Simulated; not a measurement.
# Rock-salt SrSe

Level of theory: PBE0-D3(BJ) (plane waves, PAW).

Settings: plane-wave cutoff 460 eV, 8×8×8 k mesh, Fermi–Dirac smearing 0.01 eV, scalar-relativistic PAW data made under PBE.

Cell (relaxed at this level):

Space group Fm-3m (No. 225); a = b = c = 6.178 Å, α = β = γ = 90.00°

```tsv
atom	site	symmetry	x	y	z
Sr	4a	m-3m	0.0000	0.0000	0.0000
Se	4b	m-3m	0.5000	0.5000	0.5000
```
(The calculation used a cell of 2 atoms; values per cell refer to that cell.)

```yaml
bulk_modulus: 48.5 GPa
band_gap: 3.66 eV (on the SCF k mesh)
smallest_direct_gap_on_the_k_points_sampled: 4.33 eV
direct gap at Γ: 4.75 eV
pressure derivative B′ of the bulk modulus: 4.3
```

Spin–orbit coupling is not included.

Static lattice: no zero-point or thermal effects.

The program is a quantum-chemistry and plane-wave code.
